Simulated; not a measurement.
Debugging a rigid torsion scan of C₃H₅NS, SMILES C=C=C(N)S (the DFT code, driven from Python).

Script `torsion.py`:
```python
'''Rigid torsion scan of C3H5NS.'''

import dft as az
from ase import Atoms


def main() -> None:
    atoms = Atoms(['C', 'C', 'C', 'N', 'S', 'H', 'H', 'H', 'H', 'H'], positions=[
        [-1.1255, 1.1846, -0.7673],
        [-0.3285, 0.4134, -0.2268],
        [0.4845, -0.3985, 0.324],
        [0.1105, -1.2342, 1.2975],
        [2.1663, -0.3624, -0.2027],
        [-1.5877, 2.074, -0.2171],
        [-1.4556, 1.0939, -1.8048],
        [-0.9021, -1.4689, 1.1569],
        [0.6401, -2.0415, 1.4443],
        [2.0809, 0.6885, -1.0011],
    ])

    # start the scan from a relaxed geometry
    first = az.Crystal.molecule_from_ase(atoms).calculation()
    first = first.basis(gaussian='cc-pVDZ')
    first = first.functional('CAM-B3LYP')
    first = first.kpoints(2, 2, 2)
    first = first.relax(force_tolerance=0.02, max_steps=30)
    atoms.positions = first.run(threads=1).report['positions_ang']

    start = atoms.get_dihedral(1, 2, 3, 7)
    energies = {}
    for turn in range(0, 360, 30):
        turned = atoms.copy()
        turned.set_dihedral(1, 2, 3, 7, start + turn, indices=[3, 7, 8])
        calc = az.Crystal.molecule_from_ase(turned).calculation()
        calc = calc.basis(gaussian='cc-pVDZ')
        calc = calc.functional('CAM-B3LYP')
        calc = calc.kpoints(2, 2, 2)
        energies[round((start + turn) % 360)] = calc.run(threads=1).report['free_energy_ev']
    floor = min(energies.values())
    print('dihedral C1-C2-N3-H7 (deg)   E - E(min) (kJ/mol)')
    for angle, e in sorted(energies.items()):
        print(f'{angle:8d} {96.485332 * (e - floor):14.3f}  ' + '#' * int(30 * (e - floor) / max(max(energies.values()) - floor, 1e-9)))


if __name__ == '__main__':
    main()
```

```console
$ python torsion.py
Traceback (most recent call last):
  File "torsion.py", line 46, in <module>
    main()
    ~~~~^^
  File "torsion.py", line 27, in main
    atoms.positions = first.run(threads=1).report['positions_ang']
                      ~~~~~~~~~^^^^^^^^^^^
  ...
dft.RefusalError: invalid value for `basis.gaussian`: such a run doesn't read kpoints; remove what it names
```
(Library frames cut from the traceback.)

Why does it end like this?

The fault: a molecule in a Gaussian basis takes no k-points. Mended:

```diff
--- before
+++ after
@@ -24,4 +24,3 @@
     first = first.functional('CAM-B3LYP')
-    first = first.kpoints(2, 2, 2)
-    first = first.relax(force_tolerance=0.02, max_steps=30)
+    first = first.relax(force_tolerance=0.02, max_steps=80)
     atoms.positions = first.run(threads=1).report['positions_ang']
@@ -36,3 +35,2 @@
         calc = calc.functional('CAM-B3LYP')
-        calc = calc.kpoints(2, 2, 2)
         energies[round((start + turn) % 360)] = calc.run(threads=1).report['free_energy_ev']
```

With that change:

Running `python torsion.py` prints:
```text
dihedral C1-C2-N3-H7 (deg)   E - E(min) (kJ/mol)
       4          0.000
      34          8.288  #########
      64         21.979  ########################
      94         26.426  ##############################
     124         21.953  ########################
     154         15.099  #################
     184         11.637  #############
     214         11.700  #############
     244         16.999  ###################
     274         24.632  ###########################
     304         21.703  ########################
     334          7.924  ########
```

The scan is rigid and the energies are electronic, in a modest basis. With rigid groups the curve can differ much from the relaxed path, the start wasn't checked as a minimum of this torsion, and equivalent turns needn't return to the same energy. Run time: 110 s on 1 thread of Arm Neoverse V1 (shared host), peak memory 0.32 GiB.

(Lines on the test bed's own set-up are left out of the output.)
